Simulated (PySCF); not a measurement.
Spin states of BF, started from a rough parent molecule geometry. Each multiplicity (1, 3) was relaxed separately from this start (or a copy with other small noise):

```xyz
2

B     -0.3219    -0.2673    -0.4382
F      0.3219     0.2673     0.4382
```

Charge 0. Energies are electronic, without zero-point terms. Runs at multiplicity 5 are not shown (unconverged, doubtful or too high), so this orders the listed states alone. The multiplicity alone is fixed; the spatial state is the one that the search reached.

**Question.** What spin state does PBE0-D3(BJ)/def2-SVP (PySCF; restricted for the singlet, unrestricted otherwise) prefer here?

**Answer.** Singlet < triplet. The singlet lies lowest; the triplet follows 73.0 kcal/mol above it.

| state | ΔE (kcal/mol) | <S²> | point group | bonding | Hessian |
|---|---|---|---|---|---|
| singlet | 0.0 | 0.00 | C∞v | same bonds | minimum |
| triplet | 73.0 | 2.00 | C∞v | same bonds | minimum |

- singlet: Bond lengths (Å): B1–F2 1.263.
- triplet: Bond lengths (Å): B1–F2 1.314.
